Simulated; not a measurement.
Input file for the program: R-PBE0/def2-TZVPPD on C2H6 (SMILES CC) with ghost functions, monomers drawn apart or pushed together. Files ending in .json are basis or fitting sets from the Basis Set Exchange.

Input:
```yaml
crystal:
  periodic: [false, false, false]
  atoms:
    - {symbol: C, position_ang: [-0.80078901, -0.13918066, 3.45147725]}
    - {symbol: C, position_ang: [0.72485312, -0.10422232, 3.45896452]}
    - {symbol: H, position_ang: [-1.19996184, 0.13954065, 2.47460400]}
    - {symbol: H, position_ang: [-1.21509709, 0.55443619, 4.18554277]}
    - {symbol: H, position_ang: [-1.17546961, -1.13600519, 3.69265150]}
    - {symbol: H, position_ang: [1.14501873, -0.81049283, 2.73949142]}
    - {symbol: H, position_ang: [1.12477425, -0.36463622, 4.44076392]}
    - {symbol: H, position_ang: [1.10008875, 0.89021430, 3.20690233]}
basis:
  gaussian:
    orbitals: def2-TZVPPD.json
    ghost_atoms:
      - {symbol: S, position_ang: [0.14783482, 0.12317471, -0.19878010]}
      - {symbol: H, position_ang: [0.90338942, 0.48977931, 0.84802223]}
      - {symbol: H, position_ang: [-0.29284410, -0.97515933, 0.43460213]}
hamiltonian:
  xc: {name: PBE0}
scf: {lower_state_search: off}
```

It printed:

```
WARN dft: RAYON_NUM_THREADS=1 ignored (pool sized by the plan → 1); use --threads N
Functional definition: PBE0
these checks for a lower state are left out or cut short: stability, starts, cluster_reference, orbital_swaps, neighbouring_geometries, increment
integrals: 0.16 GiB planned
1121 factors; their error is unknown
mean field: 1.46 GiB planned
mean field evaluation 1: about -2163.5269 eV, gradient 5.4e1 eV
mean field evaluation 2: about -2160.9307 eV, gradient 6.0e1 eV
mean field evaluation 4: about -2170.1886 eV, gradient 5.9e-1 eV
mean field evaluation 8: about -2170.1659 eV, gradient 1.6e-2 eV
mean field -2170.16589218 eV, -79.7521255464 hartree, gradient 9.1e-7 eV, S^2 0.000000; 0 other end points of the search recorded, 0 dependent functions left out
reference -2170.16592179 eV, -79.7521266343 hartree; 9, 9 occupied and 252, 252 virtual orbitals, 1121 factors
Total energy: -2170.16592179 eV, -79.7521266343 hartree
Checks for a lower state left out: stability, starts, cluster_reference, orbital_swaps, neighbouring_geometries, increment
```

The run converged.

Cost: around 1.8 core-seconds (rough).
